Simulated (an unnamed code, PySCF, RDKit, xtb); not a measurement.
# CH4AlF: a search for the lowest isomer

Given the formula CH4AlF and nothing else, which arrangement of the atoms is the most stable in the gas at 298.15 K, and what are its properties?

The funnel: GFN2-xTB relaxations, single points with a density functional, relaxations at r2SCAN-D4/def2-TZVP, harmonic vibrations, and a last energy at a higher level. All values are calculated.

4 further runs of the same task are left out: 4 set aside as unsound or not needed.

## 1. Possible bonding patterns

All bonding patterns within simple valence rules are listed by program: one Lewis structure each, at most two rings and one unusual centre or charged pair. O–O, O–halogen and N–halogen bonds and N–N–N chains are not drawn. That gives 2 candidates.

| label | SMILES | spin |
| --- | --- | --- |
| c289 | [CH3][AlH][F] | singlet |
| c922 | F[CH2][AlH2] | singlet |

Candidates are built by distance geometry, with a force field where one applies, in up to four conformers (letters a to d). 6 starts with atoms placed at random are added, to find patterns that the rules miss.

## 2. Cheap relaxation of all starts

All 8 starts are relaxed the same way. One of them, c919 (atoms placed at random), in full:

Contents of start.xyz:

```xyz
7
c919
C      0.049200     1.270990     0.706360
Al     0.207020     0.795230    -1.522330
F     -0.292280    -0.616990    -2.035810
H     -0.790510     0.783790     1.542800
H      0.226700    -1.116240    -1.585180
H      1.346990     0.153540    -1.734550
H     -1.008900     0.624260     0.165240
```

The run is started by

```sh
$ xtb start.xyz --gfn 2 --opt
```

The program printed, shortened:

```text
* xtb version 6.7.1
[...]
          :  # basis functions                  22          :
[...]
          :  # electrons                        18          :
[...]
          :  Hamiltonian                  GFN2-xTB          :
[...]
          :  net charge                          0          :
          :  unpaired electrons                  0          :
[...]
   *** convergence criteria satisfied after 28 iterations ***
[...]
   *** GEOMETRY OPTIMIZATION CONVERGED AFTER 80 ITERATIONS ***
[...]
   *** convergence criteria satisfied after 3 iterations ***
[...]
         ::                     SUMMARY                     ::
         :::::::::::::::::::::::::::::::::::::::::::::::::::::
         :: total energy              -9.944394552130 Eh    ::
         :: gradient norm              0.000996423987 Eh/a0 ::
         :: HOMO-LUMO gap              2.478427943487 eV    ::
         ::.................................................::
         :: SCC energy               -10.028389426077 Eh    ::
         :: -> isotropic ES            0.024227879027 Eh    ::
         :: -> anisotropic ES          0.006328504458 Eh    ::
         :: -> anisotropic XC          0.001969875869 Eh    ::
         :: -> dispersion             -0.002433613846 Eh    ::
         :: repulsion energy           0.083994873947 Eh    ::
         :: add. restraining           0.000000000000 Eh    ::
         :: total charge               0.000000000000 e     ::
         :::::::::::::::::::::::::::::::::::::::::::::::::::::
[...]
         9        2.0000           -0.3458197              -9.4102 (HOMO)
        10                         -0.2547391              -6.9318 (LUMO)
[...]
     #   Z          covCN         q      C6AA      α(0)
     1   6          2.690    -0.247    34.652     9.634
     2  13          1.572     0.322   196.792    34.471
     3   9          0.672    -0.244    11.716     4.041
     4   1          0.930     0.028     2.612     2.527
     5   1          0.597     0.048     2.844     2.758
     6   1          0.557     0.063     2.862     2.814
     7   1          0.929     0.030     2.589     2.516
[...]
     #   Z sym  total        # sym  WBO       # sym  WBO       # sym  WBO
 ---------------------------------------------------------------------------
     1   6      3.563 --     2      1.629     4      0.914     7      0.910
     2  13      3.333 --     1      1.629     3      1.256     5      0.164
                             6      0.118
     3   9      1.333 --     2      1.256
     4   1      0.999 --     1      0.914
     5   1      0.998 --     6      0.825     2      0.164
     6   1      0.996 --     5      0.825     2      0.118
     7   1      0.999 --     1      0.910
 ---------------------------------------------------------------------------
[...]
molecular dipole:
                 x           y           z       tot (Debye)
 q only:        0.743      -0.203      -0.017
   full:        1.005      -0.371      -0.039       2.724
molecular quadrupole (traceless):
[...]
          | TOTAL ENERGY               -9.944394552130 Eh   |
          | GRADIENT NORM               0.000996423987 Eh/α |
          | HOMO-LUMO GAP               2.478427943487 eV   |
           -------------------------------------------------
[...]
```

## 3. The minima found

8 of the 8 relaxations converged; 4 ended on a minimum already found. 4 distinct structures remain:

| label | start | SMILES after | spin | energy (kcal/mol) | note |
| --- | --- | --- | --- | --- | --- |
| c289a | drawn and random | [CH3][AlH][F] | singlet | 0.0 |  |
| c955 | random and drawn | [CH2]1[F][AlH2]1 ‡ | singlet | 59.2 |  |
| c919 | random | [CH2][Al][F].[H][H] ‡ | singlet | 71.3 | fell apart |
| c516 | random | [AlH].[CH3][F] ‡ | singlet | 103.1 | fell apart |

‡ marks the bonded skeleton alone, with all bonds drawn single: no Lewis structure was assigned that passes a check against the bond lengths.

## 4. Second filter: single points

A choice of the minima (the low ones first, few conformers of a pattern, up to a cap) and the lowest that fell apart get a single point at r2SCAN-D4/def2-SVP on the tight-binding geometry, and one at HF/STO-3G for comparison. The lowest singlets are also tried as triplets at the same geometry (label ending in t). The first, c289a:

Contents of input.yaml:

```yaml
crystal:
  periodic: [false, false, false]
  atoms:
    - symbol: C
      position_ang: [-1.985306, 0.502407, 0.344588]
    - symbol: Al
      position_ang: [-0.024585, 0.637577, 0.606428]
    - symbol: F
      position_ang: [0.703716, 1.977473, 1.238327]
    - symbol: H
      position_ang: [-2.529990, 0.624018, 1.287397]
    - symbol: H
      position_ang: [-2.360204, 1.286464, -0.322472]
    - symbol: H
      position_ang: [-2.285959, -0.456748, -0.082062]
    - symbol: H
      position_ang: [1.006042, -0.438446, 0.268795]
basis:
  gaussian:
    orbitals: def2-SVP
hamiltonian:
  xc: {name: r2SCAN}
  dispersion: d4
scf:
  lower_state_search: off
```

The run is started by

```sh
$ dft run input.yaml --threads 2 --pin off --max-ram 4350MiB --events-out events.jsonl --progress --plain --runs-dir runs
```

The program printed:

```text
Warning: RAYON_NUM_THREADS=2 ignored (pool sized by the plan → 2); use --threads N
Functional definition: r2SCAN
  name "r2SCAN"
  parameter k0 = 0.174
  parameter k1 = 0.065
  parameter a1 = 4.9479
  exchange = r2scan_x(k0 = k0, k1 = k1, a1 = a1)
  correlation = r2scan_c
these checks for a lower state are left out or cut short: stability, starts, cluster_reference, orbital_swaps, neighbouring_geometries, increment
731 factors; their error is unknown
mean field evaluation 1: about -10402.5749 eV, gradient 5.9e1 eV
mean field evaluation 2: about -10392.5514 eV, gradient 8.9e1 eV
mean field evaluation 4: about -10410.2449 eV, gradient 5.1e0 eV
mean field evaluation 8: about -10410.2718 eV, gradient 2.6e-2 eV
mean field -10410.27184273 eV, -382.5704338846 hartree, gradient 2.7e-6 eV, S^2 0.000000; 0 other end points of the search recorded, 0 dependent functions left out
reference -10410.27185394 eV, -382.5704342966 hartree; 16, 16 occupied and 50, 50 virtual orbitals, 731 factors
Total energy: -10410.29143227 eV, -382.5711537868 hartree
Checks for a lower state left out: stability, starts, cluster_reference, orbital_swaps, neighbouring_geometries, increment
```

Wall time 0.7 s (2 threads of Arm Neoverse V2, shared host).

Relative energies in kcal/mol, each column from its lowest structure that stays in one piece:

| label | SMILES | spin | GFN2-xTB | HF/STO-3G | r2SCAN-D4/def2-SVP |
| --- | --- | --- | --- | --- | --- |
| c289a | [CH3][AlH][F] | singlet | 0.0 | 0.0 | 0.0 |
| c955 | [CH2]1[F][AlH2]1 ‡ | singlet | 59.2 | 46.6 | 70.6 |
| c919 | [CH2][Al][F].[H][H] ‡ | singlet | 71.3 | 146.4 | 86.3 |
| c289at | [CH3][AlH][F] | triplet | – | – | 124.3 |
| c955t | [CH2]1[F][AlH2]1 ‡ | triplet | – | – | 192.4 |

‡ marks the bonded skeleton alone, with all bonds drawn single: no Lewis structure was assigned that passes a check against the bond lengths.

## 5. Refinement at r2SCAN-D4/def2-TZVP

3 candidates are relaxed at r2SCAN-D4/def2-TZVP (chosen among the lowest in one piece, with other spins of them). The first, c289a:

Contents of input.yaml:

```yaml
crystal:
  periodic: [false, false, false]
  atoms:
    - {symbol: C, position_ang: [-1.985306, 0.502407, 0.344588]}
    - {symbol: Al, position_ang: [-0.024585, 0.637577, 0.606428]}
    - {symbol: F, position_ang: [0.703716, 1.977473, 1.238327]}
    - {symbol: H, position_ang: [-2.529990, 0.624018, 1.287397]}
    - {symbol: H, position_ang: [-2.360204, 1.286464, -0.322472]}
    - {symbol: H, position_ang: [-2.285959, -0.456748, -0.082062]}
    - {symbol: H, position_ang: [1.006042, -0.438446, 0.268795]}
basis:
  gaussian:
    orbitals: def2-TZVP
hamiltonian:
  xc: {name: r2SCAN}
  dispersion: d4
scf:
  lower_state_search: off
relax:
  f_tol: 0.003
```

The run is started by

```sh
$ dft run input.yaml --threads 2 --pin off --max-ram 4350MiB --events-out events.jsonl --progress --plain --runs-dir runs
```

The program printed, shortened:

```text
Warning: RAYON_NUM_THREADS=2 ignored (pool sized by the plan → 2); use --threads N
[...]
[... 2 set-up lines as earlier in the session ...]
[...]
771 factors; their error is unknown
[...]
mean field -10417.37015338 eV, -382.8312919895 hartree, gradient 4.7e-6 eV, S^2 0.000000; 0 other end points of the search recorded, 0 dependent functions left out
[...]
reference -10417.37016563 eV, -382.8312924399 hartree; 16, 16 occupied and 107, 107 virtual orbitals, 771 factors
relax step   1: F+E_penalty+E_count = -10417.38973171 eV  Δ(F+E_penalty+E_count) = +0.000e0 eV  max|allowed force component| = 9.149e-1 eV/Å  Δτ_max = 0.0000 Å  (15 SCF iters, accepted)
[...]
relax step   5: F+E_penalty+E_count = -10417.44384203 eV  Δ(F+E_penalty+E_count) = -4.926e-5 eV  max|allowed force component| = 1.073e-2 eV/Å  Δτ_max = 0.0061 Å  (21 SCF iters, accepted)
[...]
relax step   6: F+E_penalty+E_count = -10417.44384915 eV  Δ(F+E_penalty+E_count) = -7.120e-6 eV  max|allowed force component| = 2.239e-3 eV/Å  Δτ_max = 0.0014 Å  (13 SCF iters, accepted)
Total energy: -10417.44386131 eV, -382.8340007061 hartree
Atom 0 at    -1.957807     0.507733     0.349637 Å, force     0.000119    -0.000319    -0.000713 eV/Å
Atom 1 at    -0.040251     0.614724     0.595277 Å, force     0.000514    -0.002239     0.000263 eV/Å
Atom 2 at     0.576789     2.009837     1.238361 Å, force     0.000070     0.001181     0.000189 eV/Å
Atom 3 at    -2.483072     0.642334     1.300833 Å, force     0.000017     0.000235     0.000035 eV/Å
Atom 4 at    -2.313388     1.305593    -0.310537 Å, force    -0.000322    -0.000006     0.000190 eV/Å
Atom 5 at    -2.278199    -0.445886    -0.076738 Å, force     0.000443     0.000504     0.000208 eV/Å
Atom 6 at     1.019642    -0.501590     0.244168 Å, force    -0.000841     0.000643    -0.000173 eV/Å
Dipole moment:    -0.268679    -0.221034    -0.120013 e Å
Checks for a lower state left out: stability, starts, cluster_reference, orbital_swaps, neighbouring_geometries, increment
```

Run time: 7.5 s. Hardware: 2 threads of Arm Neoverse V2, shared host.

Energy change by step (eV): 0.0000, -0.0491, -0.0539, -0.0541, -0.0541, -0.0541.

After the run. Bond lengths: C1–Al2 1.936 Å, Al2–F3 1.655 Å, C1–H4 1.095 Å, C1–H5 1.095 Å, C1–H6 1.093 Å, Al2–H7 1.579 Å. Angles: C1–Al2–F3 117.7°, C1–Al2–H7 126.7°, F3–Al2–H7 115.6°, Al2–C1–H4 111.0°, Al2–C1–H5 111.0°, Al2–C1–H6 112.8°, H4–C1–H5 106.2°, H4–C1–H6 107.8°, H5–C1–H6 107.8°.

## 6. The relaxed candidates

| label | spin | r2SCAN-D4/def2-SVP (kcal/mol) | r2SCAN-D4/def2-TZVP, relaxed (kcal/mol) | time |
| --- | --- | --- | --- | --- |
| c289a | singlet | 0.0 | 0.0 | 7.5 s |
| c289at | triplet | 124.3 | 72.0 | 86 s |
| c955 | singlet | 70.6 | 72.6 | 9.3 s |

c289a: Bond lengths: C1–Al2 1.936 Å, Al2–F3 1.655 Å, C1–H4 1.095 Å, C1–H5 1.095 Å, C1–H6 1.093 Å, Al2–H7 1.579 Å. Angles: C1–Al2–F3 117.7°, C1–Al2–H7 126.7°, F3–Al2–H7 115.6°, Al2–C1–H4 111.0°, Al2–C1–H5 111.0°, Al2–C1–H6 112.8°, H4–C1–H5 106.2°, H4–C1–H6 107.8°, H5–C1–H6 107.8°.

c289at: Bond lengths: C1–Al2 2.295 Å, Al2–F3 1.668 Å, C1–H4 1.082 Å, C1–H5 1.089 Å, C1–H6 1.082 Å, Al2–H7 1.650 Å. Angles: C1–Al2–F3 99.7°, C1–Al2–H7 75.1°, F3–Al2–H7 114.0°, Al2–C1–H4 106.1°, Al2–C1–H5 87.5°, Al2–C1–H6 106.5°, H4–C1–H5 116.4°, H4–C1–H6 117.2°, H5–C1–H6 117.2°.

c955: Bond lengths: C1–Al2 1.950 Å, Al2–F3 1.940 Å, C1–H4 1.088 Å, Al2–H5 1.580 Å, Al2–H6 1.580 Å, C1–H7 1.088 Å. Angles: C1–Al2–F3 47.4°, C1–Al2–H5 117.9°, C1–Al2–H6 117.9°, F3–Al2–H5 109.6°, F3–Al2–H6 109.6°, Al2–C1–H4 124.3°, Al2–C1–H7 124.3°, H5–Al2–H6 124.1°, H4–C1–H7 111.4°.

## 7. Harmonic analysis of the finalists

The lowest few in one piece go on as finalists. Harmonic vibrations at r2SCAN-D4/def2-TZVP test each finalist and give the zero-point energy and the thermal terms. The first, c289a:

Contents of input.yaml:

```yaml
crystal:
  periodic: [false, false, false]
  atoms:
    - {symbol: C, position_ang: [-1.957807, 0.507733, 0.349637]}
    - {symbol: Al, position_ang: [-0.040251, 0.614724, 0.595277]}
    - {symbol: F, position_ang: [0.576789, 2.009837, 1.238361]}
    - {symbol: H, position_ang: [-2.483072, 0.642334, 1.300833]}
    - {symbol: H, position_ang: [-2.313388, 1.305593, -0.310537]}
    - {symbol: H, position_ang: [-2.278199, -0.445886, -0.076738]}
    - {symbol: H, position_ang: [1.019642, -0.501590, 0.244168]}
basis:
  gaussian: {orbitals: def2-TZVP}
hamiltonian: {xc: r2scan, dispersion: d4}
scf: {lower_state_search: "off"}
phonons: {}
```

The run is started by

```sh
$ dft run input.yaml --threads 2 --pin off --max-ram 4350MiB --events-out events.jsonl --progress --plain --runs-dir runs
```

The program printed, shortened:

```text
Warning: RAYON_NUM_THREADS=2 ignored (pool sized by the plan → 2); use --threads N
[... 2 set-up lines as earlier in the session ...]
[...]
771 factors; their error is unknown
[...]
mean field -10417.42412533 eV, -382.8332754221 hartree, gradient 4.9e-6 eV, S^2 0.000000; 0 other end points of the search recorded, 0 dependent functions left out
[...]
reference -10417.42413746 eV, -382.8332758681 hartree; 16, 16 occupied and 107, 107 virtual orbitals, 771 factors
[...]
771 factors; their error is unknown
mean field -10417.42401594 eV, -382.8332714022 hartree, gradient 2.9e-6 eV, S^2 0.000000; 0 other end points of the search recorded, 0 dependent functions left out
[...]
reference -10417.42402808 eV, -382.8332718481 hartree; 16, 16 occupied and 107, 107 virtual orbitals, 771 factors
[...]
771 factors; their error is unknown
[...]
Total energy: -10417.44386260 eV, -382.8340007535 hartree
Atom 0 at    -1.957807     0.507733     0.349637 Å, force     0.000123    -0.000321    -0.000717 eV/Å
Atom 1 at    -0.040251     0.614724     0.595277 Å, force     0.000531    -0.002252     0.000261 eV/Å
Atom 2 at     0.576789     2.009837     1.238361 Å, force     0.000059     0.001180     0.000187 eV/Å
Atom 3 at    -2.483072     0.642334     1.300833 Å, force     0.000014     0.000238     0.000044 eV/Å
Atom 4 at    -2.313388     1.305593    -0.310537 Å, force    -0.000321     0.000004     0.000187 eV/Å
Atom 5 at    -2.278199    -0.445886    -0.076738 Å, force     0.000439     0.000500     0.000208 eV/Å
Atom 6 at     1.019642    -0.501590     0.244168 Å, force    -0.000846     0.000652    -0.000170 eV/Å
Dipole moment:    -0.268680    -0.221033    -0.120013 e Å
Vibrations: 9.58 202.84 388.92 594.26 654.86 669.38 725.62 853.04 1217.97 1440.53 1442.53 1948.39 3022.18 3094.25 3115.18 cm⁻¹, zero-point energy 1.201377 eV
Checks for a lower state left out: stability, starts, cluster_reference, orbital_swaps, neighbouring_geometries, increment
```

Wall time 46 s (2 threads of Arm Neoverse V2, shared host).

## 8. Zero-point energy and free-energy terms

At 298.15 K and 1 atm, ideal gas, rigid rotor and harmonic oscillator:

| label | SMILES | spin | point group | lowest mode (cm⁻¹) | zero-point (kcal/mol) | G − E (kcal/mol) |
| --- | --- | --- | --- | --- | --- | --- |
| c289a | [CH3][AlH][F] | singlet | Cs | 9 | 27.7 | 9.3 |
| c289at | [CH3][AlH][F] | triplet | C1 | 78 | 25.9 | 6.9 |
| c955 | [CH2]1[F][AlH2]1 ‡ | singlet | Cs | 277 | 26.2 | 9.7 |

Chiral structures get −RT ln 2 for their mirror image.

‡ marks the bonded skeleton alone, with all bonds drawn single: no Lewis structure was assigned that passes a check against the bond lengths.

## 9. The final energy

Each finalist gets a single point at CCSD(T)/def2-TZVPP.

c289a, CCSD(T)/def2-TZVPP:

Contents of input.yaml:

```yaml
basis:
  gaussian:
    orbitals: def2-TZVPP
crystal:
  periodic: [false, false, false]
  atoms:
    - symbol: C
      position_ang: [-1.957807, 0.507733, 0.349637]
    - symbol: Al
      position_ang: [-0.040251, 0.614724, 0.595277]
    - symbol: F
      position_ang: [0.576789, 2.009837, 1.238361]
    - symbol: H
      position_ang: [-2.483072, 0.642334, 1.300833]
    - symbol: H
      position_ang: [-2.313388, 1.305593, -0.310537]
    - symbol: H
      position_ang: [-2.278199, -0.445886, -0.076738]
    - symbol: H
      position_ang: [1.019642, -0.501590, 0.244168]
correlation:
  method: ccsd_t
  frozen_orbitals: {H: 0, F: 1, Al: 5, C: 1}
```

The run is started by

```sh
$ dft run input.yaml --threads 2 --pin off --max-ram 4350MiB --events-out events.jsonl --progress --plain --runs-dir runs
```

The program printed, shortened:

```text
Warning: RAYON_NUM_THREADS=2 ignored (pool sized by the plan → 2); use --threads N
Functional definition: HF
  name "HF"
[...]
944 factors; integrals over basis functions are off by at most 1.6e-3 eV
[...]
mean field -10386.63154581 eV, -381.7016689969 hartree, gradient 2.0e-6 eV, S^2 0.000000; 0 other end points of the search recorded, 0 dependent functions left out
7 core orbitals not correlated: weight in the atoms' cores, before any rotation towards them, 1.000 or more for the frozen orbitals, at most 0.000 for the correlated occupied ones
reference -10386.63154581 eV, -381.7016689969 hartree; 9, 9 occupied and 144, 144 virtual orbitals, 944 factors
second order -13.97341570 eV of doubles, -0.00000000 eV of singles
cycle   1  -14.25333800 eV  change   -2.8e-1 eV  update   7.9e-2
[...]
cycle   9  -14.63533479 eV  change   -9.0e-6 eV  update   1.3e-5
perturbative correction -0.44176793 eV, -0.0162346722 hartree
Total energy: -10401.70864854 eV, -382.2557423025 hartree
```

Wall time 12 s (2 threads of Arm Neoverse V2, shared host); peak memory 1.1 GiB.

## 10. c289at at CCSD(T)/def2-TZVPP

Contents of input.yaml:

```yaml
crystal:
  periodic: [false, false, false]
  atoms:
    - {symbol: C, position_ang: [-1.953211, 0.411082, 0.315744]}
    - {symbol: Al, position_ang: [0.273844, 0.916522, 0.091210]}
    - {symbol: F, position_ang: [0.393436, 2.154242, 1.203404]}
    - {symbol: H, position_ang: [-2.113404, 0.226294, 1.369825]}
    - {symbol: H, position_ang: [-2.168079, 1.418940, -0.037283]}
    - {symbol: H, position_ang: [-2.154236, -0.404911, -0.366423]}
    - {symbol: H, position_ang: [0.245364, -0.589424, 0.764524]}
basis:
  gaussian:
    orbitals: def2-TZVPP
magnetization:
  spin_polarized: true
  initial_magnetization: 2
correlation:
  method: ccsd_t
  frozen_orbitals: {H: 0, F: 1, Al: 5, C: 1}
scf:
  omitted_lower_state_checks: [cluster_reference]
```

The run is started by

```sh
$ dft run input.yaml --threads 2 --pin off --max-ram 4350MiB --events-out events.jsonl --progress --plain --runs-dir runs
```

The program printed, shortened:

```text
Warning: RAYON_NUM_THREADS=2 ignored (pool sized by the plan → 2); use --threads N
[... 2 set-up lines as earlier in the session ...]
[...]
946 factors; integrals over basis functions are off by at most 1.0e-3 eV
[...]
mean field -10383.86560090 eV, -381.6000223962 hartree, gradient 6.4e-6 eV, S^2 2.021120; 0 other end points of the search recorded, 0 dependent functions left out
7 core orbitals not correlated: weight in the atoms' cores, before any rotation towards them, 1.000 or more for the frozen orbitals, at most 0.000 for the correlated occupied ones
reference -10383.86560090 eV, -381.6000223962 hartree; 10, 8 occupied and 143, 145 virtual orbitals, 946 factors
second order -13.09565450 eV of doubles, -0.00000000 eV of singles
cycle   1  -13.47104077 eV  change   -3.8e-1 eV  update   8.8e-2
[...]
cycle  13  -13.92386855 eV  change    6.1e-8 eV  update   5.8e-6
perturbative correction -0.41999262 eV, -0.0154344441 hartree
Total energy: -10398.20946207 eV, -382.1271495716 hartree
Checks for a lower state left out: cluster_reference
```

It took 57 s on 2 threads of Arm Neoverse V2, shared host; peak memory 2.8 GiB.

## 11. The ranking

Energies in kcal/mol from c289a; G adds the thermal terms to the CCSD(T)/def2-TZVPP energy. The columns left of the relaxed level are at the tight-binding geometries.

| label | SMILES | spin | r2SCAN-D4/def2-SVP | r2SCAN-D4/def2-TZVP | HF/def2-TZVPP | MP2/def2-TZVPP | CCSD(T)/def2-TZVPP | G | share at equilibrium | T1 |
| --- | --- | --- | --- | --- | --- | --- | --- | --- | --- | --- |
| c289a | [CH3][AlH][F] | singlet | 0.0 | 0.0 | 0.0 | 0.0 | 0.0 | 0.0 | 100.0 % | 0.011 |
| c955 | [CH2]1[F][AlH2]1 ‡ | singlet | 70.6 | 72.6 | 73.8 | 77.2 | 73.5 | 74.0 | < 0.1 % | 0.013 |
| c289at | [CH3][AlH][F] | triplet | 124.3 | 72.0 | 63.8 | 84.0 | 80.7 | 78.3 | < 0.1 % | 0.021 |

‡ marks the bonded skeleton alone, with all bonds drawn single: no Lewis structure was assigned that passes a check against the bond lengths.

Lowest found: c289a, `[CH3][AlH][F]`, a singlet of point group Cs. Bond lengths: C1–Al2 1.936 Å, Al2–F3 1.655 Å, C1–H4 1.095 Å, C1–H5 1.095 Å, C1–H6 1.093 Å, Al2–H7 1.579 Å. Angles: C1–Al2–F3 117.7°, C1–Al2–H7 126.7°, F3–Al2–H7 115.6°, Al2–C1–H4 111.0°, Al2–C1–H5 111.0°, Al2–C1–H6 112.8°, H4–C1–H5 106.2°, H4–C1–H6 107.8°, H5–C1–H6 107.8°.

```xyz
7

C    -1.9578    0.5077    0.3496
Al   -0.0403    0.6147    0.5953
F     0.5768    2.0098    1.2384
H    -2.4831    0.6423    1.3008
H    -2.3134    1.3056   -0.3105
H    -2.2782   -0.4459   -0.0767
H     1.0196   -0.5016    0.2442
```

[end of part 1 of 2]
